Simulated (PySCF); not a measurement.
A spin–spin coupling run with PySCF 2.14 (density fitting, non-relativistic, gas phase) on SMILES N#CC/C=C\[O-], [C4H4NO]-:

```
{"job": {"kind": "j", "xc": "B3LYP", "basis": "pcJ-1"}, "charge": -1, "multiplicity": 1}
N     -2.490215     1.639417    -0.588958
C     -1.747532     0.778193    -0.350375
C     -0.821086    -0.303146    -0.011159
C      0.491908     0.134436     0.564195
C      1.650876    -0.267011    -0.086000
O      1.767163    -0.969920    -1.117123
H     -1.403361    -1.017778     0.613567
H     -0.549142    -0.840555    -0.940995
H      0.527750     0.750212     1.466751
H      2.593462     0.102291     0.424832
```

Hardware: 1 thread of an x86-64 server CPU, shared host. The job also computes field gradients.

(1) How large is the calculation?

(2) How long does it take?

(3) And these other runs on the same molecule and hardware: GIAO shielding at B3LYP/pcSseg-2; GIAO shielding at PBE0/pcSseg-1?

Results:

(1) 44 electrons, 202 basis functions and 707 auxiliary functions.

(2) 18 s of wall time, with 16 SCF cycles. Times on a shared host scatter by some tens of per cent.

(3) B3LYP/pcSseg-2: 272 functions, 24 s; PBE0/pcSseg-1: 122 functions, 7.1 s.
